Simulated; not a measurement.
We consider rock-salt YN, described by r²SCAN0 (PAW).

Settings: plane-wave cutoff 520 eV, 10×10×10 k mesh, Fermi–Dirac smearing 0.01 eV, scalar-relativistic PAW data made under PBE.

Computed at the level's own relaxed cell.

Q: Predict the direct gap at Γ, smallest direct gap on the k points sampled and band gap.

A: 
* **direct gap at Γ**: 5.34 eV
* **smallest direct gap on the k points sampled**: 2.48 eV
* **band gap**: 2.02 eV (on the SCF k mesh)

Spin–orbit coupling is not included.

The program is a code for electronic structure.
